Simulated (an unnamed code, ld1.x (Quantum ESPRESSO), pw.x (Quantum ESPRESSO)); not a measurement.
**At (fcc): variants of one TM potential in the solid**

astatine (At), norm-conserving Troullier–Martins (Kleinman–Bylander form), made with ld1.x (Quantum ESPRESSO) 7.5 (PBEsol, scalar-relativistic). Core [Xe] 4f14, reference 5d10 6s2 6p4 (charge +1). Waves: 6p (bound): rc 1.75 bohr; 5d (bound): rc 1.80 bohr; 6s (bound): rc 1.55 bohr. Local part: the s channel. Core correction: none.

Crystal test: fcc At in pw.x 7.5, no spin, 11³ k-points, Fermi–Dirac smearing 0.01 Ry, cutoffs set for each file from its atomic test. The reference is all-electron LAPW (unnamed code) with the same functional, mesh and smearing; V0 and B0 come from Birch–Murnaghan fits to the pressures at five volumes. Errors are pseudo minus all-electron; Δ is the rms difference of the E(V) curves that follow from these fits, minima aligned, over ±6 % about the mean V0. Mesh and smearing are coarse, so the numbers serve the comparison and aren't converged zero-temperature values; the lattice is a test structure that the element need not adopt.

All-electron: a0 = 5.243 Å (V0 = 36.04 Å³/atom), B0 = 31.6 GPa.

1 further variants are left out: they gave no file fit for a test, a broken result, the same result as the base, or pressures whose basis-set error rivals the error shown.

A dash in a converged row means that the minimum lies outside the volumes sampled.

```tsv
change	cutoffs (Ry)	pw.x	a0 (Å)	a0 error (%)	B0 error (%)	Δ (meV/atom)	mean pressure error (GPa)
base	145/580	converged	5.268	+0.47	+0.3	3.6	+0.47
local potential all-electron potential smoothed inside 1.50 bohr (lloc = -1)	145/580	converged; bound ghost	–	–	–	–	-10.82
wave 5d (bound): rc 1.80 bohr becomes 5d (bound): rc 2.18 bohr	135/540	converged	5.271	+0.54	+0.1	4.1	+0.53
```

Time and hardware: 3 of the runs behind this needed 3.4 to 3.5 s of wall time each, on one thread of Arm Neoverse V2. The machines were shared with other jobs, which can slow a run.
